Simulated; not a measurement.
We consider rock-salt SrSe, described by PBEsol-D3(BJ) (PAW).

Run with plane-wave cutoff 520 eV, 10×10×10 k mesh, Fermi–Dirac smearing 0.01 eV, scalar-relativistic PAW data made under PBE.

Pressure at four volumes; x = ln(V/28.537 Å³). One pressure is withheld.

```
V (Å³/atom)        x  P (GPa)
-----------  -------  -------
26.825       -0.0619        ?
27.396       -0.0408     2.22
28.537        0.0000     0.00
30.249        0.0583    -2.56
```

Problem. Pass a parabola P(x) through the three rows shown, estimate the bulk modulus and its pressure derivative near zero pressure, and predict the withheld pressure.

Solution. Slopes between the rows: (0.00 − (2.22))/(0.0000 − (-0.0408)) = -54.41 and (-2.56 − (0.00))/(0.0583 − (0.0000)) = -43.91 GPa. Their difference over the span 0.0991 is c = 10.50/0.0991 = 106.0 GPa, so P(x) = 2.22 + (-54.41)(x − (-0.0408)) + 106.0 (x − (-0.0408))(x − (0.0000)). At the middle row B = −dP/dx = −[-54.41 + 106.0 × 0.0408] = 50.1 GPa, and B′ = dB/dP = 2c/B = 4.2. At x = -0.0619 the parabola gives 3.51 GPa; the run gives 3.52 GPa. The Birch–Murnaghan fit to the energies at all volumes has B0 = 49.9 GPa and B′ = 4.3.

The program is a quantum-chemistry and plane-wave code.
